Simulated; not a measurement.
Input file:

```yaml
crystal:
  periodic: [false, false, false]
  atoms:
    - {symbol: Al, position_ang: [-0.094288, 0.000000, 0.000000]}
    - {symbol: H, position_ang: [-0.887212, 1.373384, 0.000000]}
    - {symbol: H, position_ang: [-0.887212, -1.373384, 0.000000]}
    - {symbol: H, position_ang: [1.754712, 0.000000, 0.000000]}
    - {symbol: H, position_ang: [2.543712, 0.000000, 0.000000]}
basis:
  gaussian: {orbitals: def2-TZVP}
magnetization: {spin_polarized: true, initial_magnetization: 1}
correlation: {method: ccsd_t, electrons: outside_noble_gas}
output: {forces: true}
```

```sh
$ dft run in.yaml --threads 1 --pin off --events-out ev --progress --plain --max-ram 2393MiB
```

The program prints:

```
426 factors; integrals over basis functions are off by at most 1.2e-3 eV
mean field evaluation 1: about -6642.2768 eV, gradient 7.2e0 eV
mean field evaluation 2: about -6642.2795 eV, gradient 7.2e0 eV
mean field evaluation 4: about -6642.9967 eV, gradient 7.6e-1 eV
mean field evaluation 8: about -6643.0086 eV, gradient 1.3e-3 eV
mean field evaluation 16: about -6643.0039 eV, gradient 1.7e-1 eV
mean field evaluation 32: about -6642.6931 eV, gradient 4.9e0 eV
mean field evaluation 64: about -6642.9880 eV, gradient 1.0e0 eV
mean field -6643.00856234 eV, -244.1260618729 hartree, gradient 6.3e-6 eV, S^2 0.766005; 4 other end points of the search recorded, 0 dependent functions left out
determinant -6643.00856234 eV, -244.1260618729 hartree, with singles and doubles -6646.46532554 eV, -244.2530955775 hartree
determinant -6642.01600718 eV, -244.0895861436 hartree, with singles and doubles -6645.64490038 eV, -244.2229455089 hartree
5 core orbitals not correlated: weight in the atoms' cores, before any rotation towards them, 1.000 or more for the frozen orbitals, at most 0.000 for the correlated occupied ones
reference -6643.00856234 eV, -244.1260618729 hartree; 4, 3 occupied and 52, 53 virtual orbitals, 426 factors
second order -2.62765695 eV of doubles, -0.00000000 eV of singles
cycle   1  -3.39262117 eV  change   -1.9e-1 eV  update   1.9e-2
cycle   2  -3.39784960 eV  change   -5.2e-3 eV  update   5.7e-3
cycle   3  -3.40191696 eV  change   -4.1e-3 eV  update   2.3e-3
cycle   4  -3.40294732 eV  change   -1.0e-3 eV  update   7.0e-4
cycle   5  -3.40313281 eV  change   -1.9e-4 eV  update   2.8e-4
cycle   6  -3.40318146 eV  change   -4.9e-5 eV  update   1.0e-4
cycle   7  -3.40319939 eV  change   -1.8e-5 eV  update   3.5e-5
cycle   8  -3.40319908 eV  change    3.1e-7 eV  update   1.2e-5
cycle   9  -3.40319792 eV  change    1.2e-6 eV  update   3.6e-6
cycle  10  -3.40319822 eV  change   -3.0e-7 eV  update   1.3e-6
cycle  11  -3.40319835 eV  change   -1.2e-7 eV  update   5.3e-7
cycle  12  -3.40319849 eV  change   -1.4e-7 eV  update   2.2e-7
perturbative correction -0.05690455 eV, -0.0020912035 hartree
the calculation of the forces begins
Total energy: -6646.46866537 eV, -244.2532183141 hartree
Atom 0 at    -0.094288     0.000000     0.000000 Å, force    -1.295078     0.000000    -0.000000 eV/Å
Atom 1 at    -0.887212     1.373384     0.000000 Å, force    -0.174646     0.118090     0.000000 eV/Å
Atom 2 at    -0.887212    -1.373384     0.000000 Å, force    -0.174646    -0.118090    -0.000000 eV/Å
Atom 3 at     1.754712     0.000000     0.000000 Å, force     0.637605     0.000000     0.000000 eV/Å
Atom 4 at     2.543712     0.000000     0.000000 Å, force     1.006764     0.000000    -0.000000 eV/Å
Dipole moment:     0.134340    -0.000000     0.000000 e Å
```

Forces (eV/Å):
```
Al  -1.295  0.000  0.000
H   -0.175  0.118  0.000
H   -0.175 -0.118  0.000
H    0.638  0.000  0.000
H    1.007  0.000  0.000
```

Ran on 1 thread of Arm Neoverse V1, shared host: 5.5 s wall, 0.23 GiB peak host memory.
